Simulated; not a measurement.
Job for the program: FCI/def2-SVP on Na2, a point of a bond scan (R = 7.028 Å).

Input:
```yaml
crystal:
  periodic: [false, false, false]
  atoms:
    - {symbol: Na, position_ang: [-0.00000000, -0.00000000, -1.52777963]}
    - {symbol: Na, position_ang: [0.00000000, 0.00000000, 5.50000667]}
basis:
  gaussian:
    orbitals: def2-SVP
magnetization: {spin_polarized: false}
correlation: {method: fci, electrons: outside_noble_gas}
```

The log:

```
WARN dft: RAYON_NUM_THREADS=2 ignored (pool sized by the plan → 2); use --threads N
Functional definition: HF
integrals: 0.01 GiB planned
380 factors; integrals over basis functions are off by at most 2.1e-7 eV
mean field: 0.06 GiB planned
mean field evaluation 1: about -8803.7554 eV, gradient 7.1e-1 eV
mean field evaluation 2: about -8803.7544 eV, gradient 7.0e-1 eV
mean field evaluation 4: about -8803.7715 eV, gradient 1.9e-2 eV
mean field evaluation 8: about -8803.7715 eV, gradient 2.9e-6 eV
mean field evaluation 16: about -8803.2088 eV, gradient 9.4e-7 eV
mean field -8803.77147577 eV, -323.5326343240 hartree, gradient 2.9e-6 eV, S^2 0.000000; 3 other end points of the search recorded, 0 dependent functions left out; unrestricted orbitals would lower it
mean field evaluation 32: about -8805.2058 eV, gradient 1.1e-4 eV
determinant -8803.77147577 eV, -323.5326343240 hartree, with singles and doubles -8804.94880729 eV, -323.5759004592 hartree
determinant -8803.20877762 eV, -323.5119555482 hartree, with singles and doubles -8804.73224663 eV, -323.5679420017 hartree
determinant -8803.77147577 eV, -323.5326343240 hartree, with singles and doubles -8805.21824905 eV, -323.5858022613 hartree
determinant -8803.20877762 eV, -323.5119555482 hartree, with singles and doubles -8805.21871089 eV, -323.5858192335 hartree
unrestricted determinant -8805.20581042 eV, -323.5853451501 hartree, S^2 0.9957
10 core orbitals not correlated
reference -8803.77147577 eV, -323.5326343240 hartree; 1, 1 occupied and 19, 19 virtual orbitals, 380 factors
configuration interaction: 0.01 GiB planned
state -8805.21824217 eV, -323.5858020084 hartree
10 core orbitals not correlated
configuration interaction: 0.01 GiB planned
state -8805.21870856 eV, -323.5858191479 hartree
Total energy: -8805.21870856 eV, -323.5858191479 hartree
```

Self-consistency was reached.

Cost: around 0.25 core-seconds (rough).
